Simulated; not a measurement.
A made-up structure of C₃H₅N, singlet:

```
atom    x (Å)    y (Å)    z (Å)
  N1  -0.1890   1.2613  -0.6579
  C2   0.4748   0.0536  -0.2393
  C3  -0.2509  -1.1666   0.2301
  C4   0.3143  -0.4415   1.1453
  H5  -0.2911   1.2890  -1.6653
  H6   0.8669   0.9864  -0.5551
  H7   1.4394  -0.0472  -0.7377
  H8  -0.8741  -2.0122  -0.0158
  H9   0.4920  -0.2521   2.1924
```

It is relaxed with PBE-D4/def2-SVP and then PBE0-D4/def2-TZVP. Atoms count as bonded within 1.22 times the sum of their covalent radii (H–H: 0.88 Å). The end point is not checked to be a true minimum.

Task: Does its bonding change? (A judgement: the text doesn't fix the answer.)

Result: By the calculation: Yes. Formed: none; broken: C2–H6.

Where it ends: The first stage lowers the energy by 4.06 eV in 12 steps. It ends as C₃H₅N (NC1C=C1):
```json
{"atom": "N1", "x (Å)": "-0.0200", "y (Å)": "1.1264", "z (Å)": "-0.7271"}
{"atom": "C2", "x (Å)": "0.5677", "y (Å)": "-0.0978", "z (Å)": "-0.2357"}
{"atom": "C3", "x (Å)": "-0.3245", "y (Å)": "-1.1745", "z (Å)": "0.2755"}
{"atom": "C4", "x (Å)": "0.3154", "y (Å)": "-0.5072", "z (Å)": "1.1734"}
{"atom": "H5", "x (Å)": "-0.1917", "y (Å)": "1.0609", "z (Å)": "-1.7239"}
{"atom": "H6", "x (Å)": "0.6162", "y (Å)": "1.9035", "z (Å)": "-0.5907"}
{"atom": "H7", "x (Å)": "1.5177", "y (Å)": "-0.3889", "z (Å)": "-0.6961"}
{"atom": "H8", "x (Å)": "-1.0321", "y (Å)": "-1.9422", "z (Å)": "0.0122"}
{"atom": "H9", "x (Å)": "0.5338", "y (Å)": "-0.3096", "z (Å)": "2.2090"}
```

For scale, one of the runs: PBE0-D4/def2-TZVP relaxation, 154 basis functions, launched by `dft run in.yaml --threads 2 --pin off --events-out ev --progress --plain --max-ram 4352MiB`. The run took about 19 s on 2 CPU threads of an Arm Neoverse V2 (shared host).
